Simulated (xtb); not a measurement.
xtb was given this input for SO⁺ set to a quartet, an excited state (the ground state is a doublet):
```
$ xtb mol.xyz --gfn 1 --chrg 1 --uhf 3 --json

# file mol.xyz
2

O     -0.00000000    -0.00000000    -0.97801093
S      0.00000000     0.00000000     0.48900547
```

Task: Estimate the total energy that GFN1-xTB (xtb) returns for this input.

Result: -7.4040 Eh

Task: What Mulliken charges in atom order does GFN1-xTB give?

Result: O1 0.31, S2 0.69
